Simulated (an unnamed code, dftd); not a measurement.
Reaction: C3H4 (SMILES C1CC=1) → C3H3 (SMILES [CH]1C=C1, doublet) + H (doublet) (the C-H bond breaks)
Each species at its own B3LYP-D3(BJ)/def2-TZVP minimum (unnamed code).

Property: bond dissociation energy (enthalpy at 298 K, B3LYP-D3(BJ) rigid-rotor harmonic-oscillator terms), in kcal/mol. Radicals and triplets start from unrestricted determinants; spin-orbit coupling is neglected. Correlated methods leave the cores frozen. Rows without X2C or -DK are non-relativistic. CBS(X,Y): correlation extrapolated as X^-3, Hartree-Fock from the larger set (Q,5: extrapolated as (X+1)exp(-9√X)). A bracket is a step between two methods taken in the basis named. Functionals run without relativity, which enters their misses. Double hybrids freeze cores in their MP2 part. 'core' is core correlation in cc-pwCVTZ, 'X2C' scalar relativity in cc-pVTZ-DK, both at CCSD(T). Where a partner has so few electrons that a lower coupled-cluster level is exact, that level stands in.

From measured enthalpies of formation at 298 K: 100.6 kcal/mol (Active Thermochemical Tables 1.112 (ions: stationary electron), as tabulated in the package chemicals). The calculations leave out spin-orbit terms.

```
level                                                                            program  bond dissociation energy (kcal/mol)  error against that value
------------------------------------------------------------------------  --------------  -----------------------------------  ------------------------
PBE-D4/def2-TZVPD                                                        unnamed + dftd4                                 95.7                      -4.9
r2SCAN-D3(BJ)/def2-TZVPD                                                 unnamed + dftd3                                 94.5                      -6.1
PBE0-D3(BJ)/def2-TZVPD                                                   unnamed + dftd3                                 95.8                      -4.8
r2SCANh-D4/def2-TZVPD                                                    unnamed + dftd4                                 94.5                      -6.1
CAM-B3LYP/def2-TZVPD                                                             unnamed                                 97.6                      -3.0
B2PLYP/def2-TZVPD                                                                unnamed                                 97.0                      -3.6
MP2/CBS(cc-pVTZ,cc-pVQZ)                                                         unnamed                                 99.8                      -0.8
MP2/CBS(cc-pVQZ,cc-pV5Z)                                                         unnamed                                 99.7                      -0.9
CCSD/cc-pV5Z                                                                     unnamed                                 99.3                      -1.3
CCSD(T)/cc-pVQZ                                                                  unnamed                                 99.9                      -0.7
CCSD(T)/CBS(cc-pVQZ,cc-pV5Z) + core + X2C                                        unnamed                                100.2                      -0.4
CCSDT(Q)/cc-pVDZ                                                                 unnamed                                 96.3                      -4.3
CCSD(T)/CBS(cc-pVQZ,cc-pV5Z) + [CCSDT(Q) - CCSD(T)]/cc-pVDZ + core + X2C         unnamed                                100.1                      -0.5
```
